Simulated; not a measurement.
Results of PBE-D4 (plane waves, PAW) for tetradymite Sb₂Te₃.

Settings: plane-wave cutoff 520 eV, 10×10×10 k mesh, perturbation theory, scalar-relativistic PAW data made under PBE.

Computed at the level's own relaxed cell.

```xyz
5
Lattice="2.1368 1.2337 9.9411 -2.1368 1.2337 9.9411 0.0000 -2.4674 9.9411" Properties=species:S:1:pos:R:3 pbc="T T T"
Sb     0.0000     0.0000    17.9229
Sb     0.0000     0.0000    11.9004
Te     0.0000     0.0000     0.0000
Te     0.0000     0.0000    23.5555
Te     0.0000     0.0000     6.2678
```

Harmonic phonon frequencies (cm⁻¹; i marks an imaginary mode; at Γ without the LO shift):

```csv
q point,frequencies
Γ,0 0 0 52 52 73 74 74 101 101 109 118 118 147 167
T,23 23 35 45 45 61 100 100 109 109 114 114 117 167 170
L,36 43 67 68 68 76 89 94 100 105 109 111 111 130 152
```

No imaginary mode appears at these points.

Note: the dispersion coefficients are held fixed in the derivatives.

The program is a code for electronic structure.
